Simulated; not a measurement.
**Structure relaxation of PdRu3**

Computed with an electronic-structure code, DFT PBE, scalar-relativistic, plane waves, PAW. Cutoff 420 eV, Γ-centred k mesh, Gaussian smearing, no spin polarisation in the final step.

This is the end of a relaxation of cell and atoms.

```yaml
crystal:
  lattice:
    - [-1.90841, 1.90841, 3.87476]
    - [1.90841, -1.90841, 3.87476]
    - [1.90841, 1.90841, -3.87476]
  atoms:
    - { symbol: Ru, position: [0.50000, 0.50000, 0.00000] }
    - { symbol: Ru, position: [0.25000, 0.75000, 0.50000] }
    - { symbol: Ru, position: [0.75000, 0.25000, 0.50000] }
    - { symbol: Pd, position: [0.00000, 0.00000, 0.00000] }
```

The zero of energy is the elements' standard structures at the same level; no fitted shifts are applied.

Problem. What space group does it have?

Solution. I4/mmm (No. 139). Conventional cell: a = 3.817 Å, c = 7.750 Å. Ru on Wyckoff site b (1 atom of the primitive cell) has 4 Pd at 2.70 Å and 8 Ru at 2.72 Å; Ru on Wyckoff site d (2 atoms of the primitive cell) has 8 Ru at 2.70–2.72 Å and 4 Pd at 2.72 Å; Pd has 12 Ru at 2.70–2.72 Å.

Problem. What is its formation energy per atom?

Solution. 0.22 eV/atom.

Problem. Is it a metal?

Solution. Yes, bands cross the Fermi level on the 18×18×18 mesh.

The final run used a 18×18×18 mesh on its 4-atom cell and 0.10 eV smearing. For metals, differences of a few meV/atom aren't resolved. The cell came from a trial start, so PdRu3 may not exist in this structure.

Cost: 3 runs of about 4.2 core-minutes in all, on Arm Neoverse V1 (shared hosts).